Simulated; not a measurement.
Elastic constant C11 (GPa) of 32 elemental metals, computed with PBE (PAW) and with r²SCAN (plane waves, PAW). The set holds measured phases with no doubt noted on the run or the magnetic state but for the caveats below. 5 more of the class have both values but aren't in it, for one of these reasons: built or high-temperature cells, doubts on the run or the magnetic state, unlike cells, values of zero, layered or molecular crystals. Solids without a value at one level (not run, failed, or a magnetic order lost), or held back for tests, aren't counted.

Every twentieth of the way through the set, in order of the shift (worked out from unrounded values):

```
solid                        PBE  r²SCAN  shift (%)
--------------------------  ----  ------  ---------
double-hcp La               49.6    42.7      -13.8
bcc K                       3.97    3.88       -2.2
hcp Sc                       101    99.6       -1.1
hcp Y                       77.0    76.9       -0.1
fcc Sr                      14.7    14.7        0.0
bcc Na                      8.83    8.89       +0.7
fcc Ca                      22.4    22.9       +2.1
hcp Tc                       489     514       +5.2
hcp Re                       608     643       +5.7
fcc Pd                       199     213       +6.8
fcc Pb                      47.1    50.5       +7.2
hcp Os                       731     784       +7.3
fcc Pt                       306     329       +7.7
fcc Ir                       584     633       +8.4
bcc Ba                      11.9    12.9       +8.9
fcc Au                       157     172       +9.7
body-centred tetragonal In  48.7    54.6      +12.0
hcp Mg                      64.3    72.2      +12.4
hcp Tl                      29.2    33.4      +14.3
hcp Zn                       177     222        +26
hcp Cd                      83.9     128        +53
```

The shift from PBE to r²SCAN has a median of +7.0 %, and eight in ten lie between -1.1 % and +14.3 %; r²SCAN is the larger in 26 of 32. Each level is at its own cell, so the shift holds the change of volume too.

The program's runs of these crystals have no spin polarisation. A magnetic state wasn't tried for fcc Pd, hcp Sc, fcc Pt, hcp Ti, hcp Y, fcc Rh with meta-GGA or hybrid levels, which favour moments.

Spin–orbit coupling is left out, also for the solids with elements from indium on (body-centred tetragonal In, fcc Pt, hcp Os, bcc Ba, double-hcp La, hcp Tl, fcc Ir, hcp Re, bcc Cs, fcc Pb and 1 more); its size isn't shown.

Each level is taken at its own relaxed cell. The program's density-functional and Hartree–Fock values are scalar-relativistic unless marked +SOC, with PAW data made under PBE.

The program is a quantum-chemistry and plane-wave code.
